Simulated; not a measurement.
`Clc1cccs1` + H₂ → `c1ccsc1` + HCl  (hydrogenolysis of a C–Cl bond)

Isolated molecules relaxed with PBE0-D4/def2-TZVP; ΔE leaves out vibrations. CBS: MP2 limit from def2 TZ/QZ plus the TZ coupled-cluster correction, frozen cores. This one scheme is used for every species. DFT in def2-TZVPP. B3LYP here is the variant with VWN-RPA as its local correlation; programs differ in this. HSE06 is defined as in plane-wave codes.

`Clc1cccs1`:

Z-matrix (Å, degrees):
```
C
C 1 1.362
S 1 1.714 2 112.2
Cl 1 1.705 2 127.1 3 -180.0
C 2 1.417 1 111.7 3 0.0
H 2 1.081 1 123.2 3 -180.0
C 3 1.708 1 91.5 2 0.0
H 5 1.082 2 123.7 1 180.0
H 7 1.079 3 120.0 1 -180.0
```

H₂:

```xyz
2

H    -0.198    0.045   -0.313
H     0.198   -0.045    0.313
```

`c1ccsc1`:

Cartesian coordinates in Å:
```
C -0.807 0.154 -0.560
C 0.510 -0.311 -0.795
C 1.263 -0.340 0.342
S 0.371 0.196 1.692
C -1.023 0.466 0.750
H -1.563 0.252 -1.328
H 0.885 -0.611 -1.765
H 2.291 -0.647 0.455
H -1.927 0.840 1.207
```

HCl:

Cartesian coordinates in Å:
```
Cl -0.310 -0.462 -0.315
H 0.310 0.462 0.315
```

```tsv
level	ΔE (eV)
revPBE-D4	-0.78
B3LYP-D4	-0.91
HSE06-D4	-0.92
PBE-QIDH	-0.97
r2SCAN	-0.91
BHLYP	-1.09
MP2/def2-TZVPP	-0.90
CCSD/def2-TZVPP	-1.06
```

(1) What does CCSD(T)/CBS give? (Estimate.)

Largest T1 diagnostic among the species: 0.013.

## Answers

(1) The calculation gave: -0.96 eV. The listed levels differ from it by 0.18, 0.05, 0.04, -0.01, 0.05, -0.13, 0.06, -0.10 eV.

The D4 term adds +0.10 eV with B3LYP and +0.05 eV with PBE0; it sums over pairs of atoms, weighted by their polarisabilities, and B3LYP, whose exchange is more repulsive, gets the larger term. In def2-TZVPP, CCSD(T) changes the Hartree–Fock value by +0.23 eV (the triples alone add +0.07 eV) and MP2 changes it by +0.32 eV.

CCSD(T)/CBS has its own doubt, a few kJ/mol and more with outer-core shells, so smaller differences from it don't rank the levels.

Wall times of runs on species here (2 to 9 atoms): revPBE-D4/def2-TZVPP single point (4 runs), 0.1 to 3 s each on 2 to 4 threads; PBE0-D4/def2-TZVPP single point (4 runs), 0.05 to 4.7 s each on 2 to 4 threads; CCSD(T)/def2-TZVPP single point (4 runs), 0.1 to 57 s each on 2 to 4 threads, plus one NVIDIA H100 GPU for one of the runs; PBE0-D4/def2-TZVP vibrational analysis (4 runs), 0.15 s to 1.9 min each on 2 to 4 threads, plus one NVIDIA H100 GPU for one of the runs. The processor was AMD EPYC 7R43 (where recorded). Some hosts and some GPUs were shared, so the times are rough. The program was a development build.
